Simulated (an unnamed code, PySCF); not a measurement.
System: trifluoromethane, CHF$_{3}$, net charge 0, singlet state. SMILES: FC(F)F
Geometry: optimised at B3LYP-D3(BJ)/def2-TZVP (unnamed code).


Quantity: enthalpy of formation at 298 K (from the atomisation energy, B3LYP-D3(BJ)/def2-TZVP harmonic zero-point and thermal terms from PySCF, and the atoms' enthalpies of formation in the G2/97 table; no spin-orbit terms, and no core term in the frozen-core levels), in kJ/mol. Correlated levels leave the core frozen unless marked. UHF or UKS for open shells. Spin-orbit coupling is left out. Non-relativistic. The coupled-cluster limit lacks core correlation, which all-electron functionals hold. CBS(X,Y): correlation extrapolated as X^-3; Hartree-Fock from the larger set.

```csv
level,program,enthalpy of formation at 298 K (kJ/mol)
HF/6-31G,unnamed code,172.5
HF/6-31G*,unnamed code,-83.3
PBE0-D3(BJ)/def2-TZVPD,unnamed code + dftd3,-701.9
RPA@PBE/cc-pVQZ,unnamed code,-527.7
MP2/aug-cc-pVTZ,unnamed code,-752.7
"RI-MP2/CBS(aug-cc-pVTZ,aug-cc-pVQZ)",unnamed code,-796.4
"CCSD(T)/CBS(cc-pVTZ,cc-pVQZ)",unnamed code,-701.1
```
